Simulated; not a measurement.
The input, for the program:

```yaml
crystal:
  periodic: [false, false, false]
  atoms:
    - {symbol: Na, position_ang: [1.113550, 0.000000, 1.120244]}
    - {symbol: Mg, position_ang: [-1.061529, 0.000000, -0.969228]}
    - {symbol: H, position_ang: [0.198619, 0.000000, -2.179779]}
basis:
  gaussian: {orbitals: def2-mTZVP, point_charges: [{charge: -1.00, position_ang: [5.457, -0.925, -0.909]}]}
correlation: {active_space: {window: {electrons: 6, orbitals: 2}}}
```

```sh
$ dft run in.yaml --threads 1 --pin off --events-out ev --progress --plain --max-ram 2393MiB
```

Task: What does the program do with this input?

Result: Stopped by an error. The input was made wrong on purpose (impossible active window), so the run isn't a sound calculation of what was asked.
```
343 factors; integrals over basis functions are off by at most 1.4e-4 eV
mean field evaluation 1: about -9849.6918 eV, gradient 7.4e0 eV
mean field evaluation 2: about -9849.6940 eV, gradient 7.4e0 eV
mean field evaluation 4: about -9850.1602 eV, gradient 5.0e-1 eV
mean field evaluation 8: about -9850.1621 eV, gradient 1.8e-3 eV
mean field -9850.16211897 eV, -361.9867811924 hartree, gradient 1.8e-6 eV, S^2 0.000000; 0 other end points of the search recorded, 0 dependent functions left out
reference -9850.16211897 eV, -361.9867811924 hartree; 12, 12 occupied and 19, 19 virtual orbitals, 343 factors
Error: 6 electrons in 2 orbitals form no window around the highest filled level of the reference
```

Run time: the run behind this (3 atoms in its input) lasted 0.15 s of wall time on one thread of Intel Xeon at 2.6 GHz. The host was shared with other jobs. The program was a development build.
